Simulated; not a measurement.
# BH3 (SMILES [H]B([H])[H]): levels of theory compared

Aim: a comparison of 6 runs (UHF/6-31G*, BLYP/6-31G*, UPBE/6-31G*, revPBE/6-31G*, UMP2/6-31G*, UCCSD(T)/6-31G*) of BH3. 

The calculation is run with an electronic-structure code.

69 further runs of the same task are left out: 2 that didn't finish, 67 set aside as unsound or not needed.

**1. The molecule**

BH3 has 4 atoms, charge 0, and is taken as a singlet. SMILES: `[H]B([H])[H]`. The H4–B1 distance was set to 1.456 Å, away from the relaxed value.

Bond lengths: B1–H2 1.164 Å, B1–H3 1.165 Å. Angles: H2–B1–H3 120.0°. A long bond or contact: B1–H4 1.456 Å.

**2. A single-point energy at UHF/6-31G(d) (spherical functions) (run 1)**

molecule.yaml

```yaml
crystal:
  periodic: [false, false, false]
  atoms:
    - {symbol: B, position_ang: [0.152199, 0.248275, -0.002942]}
    - {symbol: H, position_ang: [1.316009, 0.217925, 0.013738]}
    - {symbol: H, position_ang: [-0.403201, 1.271655, -0.020192]}
    - {symbol: H, position_ang: [-0.608600, -0.993120, 0.004770]}
basis:
  gaussian:
    orbitals: 6-31G_st_-spherical.json
total_charge: 0
magnetization:
  spin_polarized: true
hamiltonian:
  xc: hf
accuracy: high
```

The basis set 6-31G* is read from a file made from the Basis Set Exchange's data (not shown).

On the command line:

```
$ dft run molecule.yaml --threads 1 --pin off --max-ram 2610MiB --events-out events.jsonl --progress --plain --runs-dir runs
```

The program printed:

```text
Warning: RAYON_NUM_THREADS=1 ignored (pool sized by the plan → 1); use --threads N
Functional definition: HF
  name "HF"
  exchange = exact_x
  correlation = 0
415 factors; integrals over basis functions are off by at most 2.9e-9 eV
mean field evaluation 1: about -717.0284 eV, gradient 6.8e0 eV
mean field evaluation 2: about -717.0273 eV, gradient 6.8e0 eV
mean field evaluation 4: about -717.4527 eV, gradient 2.3e-1 eV
mean field evaluation 8: about -717.4531 eV, gradient 4.3e-4 eV
mean field -717.45311714 eV, -26.3659157475 hartree, gradient 1.0e-8 eV, S^2 0.000000; 0 other end points of the search recorded, 0 dependent functions left out
reference -717.45311714 eV, -26.3659157475 hartree; 4, 4 occupied and 16, 16 virtual orbitals, 415 factors
Total energy: -717.45311714 eV, -26.3659157475 hartree
```

Run time: 0.1 s. Hardware: 1 thread of Arm Neoverse V1, shared host.

**3. A single-point energy at BLYP/6-31G(d) (spherical functions) (run 2)**

Edit molecule.yaml of step 2 so:

```diff
@@ -10,7 +10,7 @@
     orbitals: 6-31G_st_-spherical.json
-total_charge: 0
+hamiltonian:
+  xc: {name: BLYP}
 magnetization:
-  spin_polarized: true
-hamiltonian:
-  xc: hf
+  spin_polarized: false
+  initial_magnetization: 0
 accuracy: high
```

The basis set 6-31G* is read from a file made from the Basis Set Exchange's data (not shown).

On the command line:

```
$ dft run molecule.yaml --threads 1 --pin off --max-ram 2610MiB --events-out events.jsonl --progress --plain --runs-dir runs
```

The program printed:

```text
Warning: RAYON_NUM_THREADS=1 ignored (pool sized by the plan → 1); use --threads N
Functional definition: BLYP
  name "BLYP"
  parameter beta = 0.0042
  parameter a = 0.04918
  parameter b = 0.132
  parameter c = 0.2533
  parameter d = 0.349
  exchange = b88_x(beta = beta)
  correlation = lyp_c(a = a, b = b, c = c, d = d)
415 factors; integrals over basis functions are off by at most 2.9e-9 eV
mean field evaluation 1: about -722.0033 eV, gradient 1.3e1 eV
mean field evaluation 2: about -722.3022 eV, gradient 1.0e1 eV
mean field evaluation 4: about -722.6946 eV, gradient 7.7e-2 eV
mean field evaluation 8: about -722.6865 eV, gradient 4.0e-3 eV
mean field evaluation 16: about -722.6865 eV, gradient 8.2e-9 eV
mean field -722.68650139 eV, -26.5582390717 hartree, gradient 8.2e-9 eV, S^2 0.000000; 0 other end points of the search recorded, 0 dependent functions left out
reference -722.68653826 eV, -26.5582404266 hartree; 4, 4 occupied and 16, 16 virtual orbitals, 415 factors
Total energy: -722.68653826 eV, -26.5582404266 hartree
```

Wall time 0.54 s (1 thread of Arm Neoverse V1, shared host).

Runs 3 to 5 aren't shown in full; the table further down has their settings and results.

**4. A single-point energy at UCCSD(T)/6-31G(d) (spherical functions) (run 6)**

Edit molecule.yaml of step 3 so:

```diff
@@ -10,7 +10,10 @@
     orbitals: 6-31G_st_-spherical.json
-hamiltonian:
-  xc: {name: BLYP}
 magnetization:
-  spin_polarized: false
+  spin_polarized: true
   initial_magnetization: 0
+correlation:
+  method: ccsd_t
+  frozen_orbitals: {B: 1, H: 0}
 accuracy: high
+scf:
+  omitted_lower_state_checks: [cluster_reference, increment]
```

The basis set 6-31G* is read from a file made from the Basis Set Exchange's data (not shown).

On the command line:

```
$ dft run molecule.yaml --threads 1 --pin off --max-ram 2610MiB --events-out events.jsonl --progress --plain --runs-dir runs
```

The program printed:

```text
Warning: RAYON_NUM_THREADS=1 ignored (pool sized by the plan → 1); use --threads N
[... 11 lines left out ...]
1 core orbitals not correlated: weight in the atoms' cores, before any rotation towards them, 1.000 or more for the frozen orbitals, at most 0.000 for the correlated occupied ones
[... 23 lines left out ...]
Total energy: -720.08649626 eV, -26.4626906455 hartree
Checks for a lower state left out: cluster_reference, increment
```

Wall time 0.22 s (1 thread of Arm Neoverse V1, shared host).

**5. Overview of the runs**

```csv
run,level,frozen core orbitals,energy (Eh),wall time
1,UHF/6-31G* (spherical functions),–,-26.365916,0.1 s
2,BLYP/6-31G* (spherical functions),–,-26.558240,0.54 s
3,UPBE/6-31G* (spherical functions),–,-26.521729,0.83 s
4,revPBE/6-31G* (spherical functions),–,-26.571760,0.52 s
5,UMP2/6-31G* (spherical functions),1,-26.440605,0.1 s
6,UCCSD(T)/6-31G* (spherical functions),1,-26.462691,0.22 s
```

**6. What came out**

| quantity | value |
| --- | --- |
| run 6: total energy | -26.46269 Eh |
| run 6: correlation energy (1 core orbital frozen) | -96.8 mEh |
| run 6: (T) correction | -1.54 mEh |
| run 6: T1 diagnostic | 0.010 |

What this shows: Below the UHF energy at the same shape and in the same basis (6-31G*): UMP2 -74.7 mEh; UCCSD(T) -96.8 mEh. Totals of different functionals can't be ranked against each other. All runs together took 2.3 s, the longest 0.83 s.
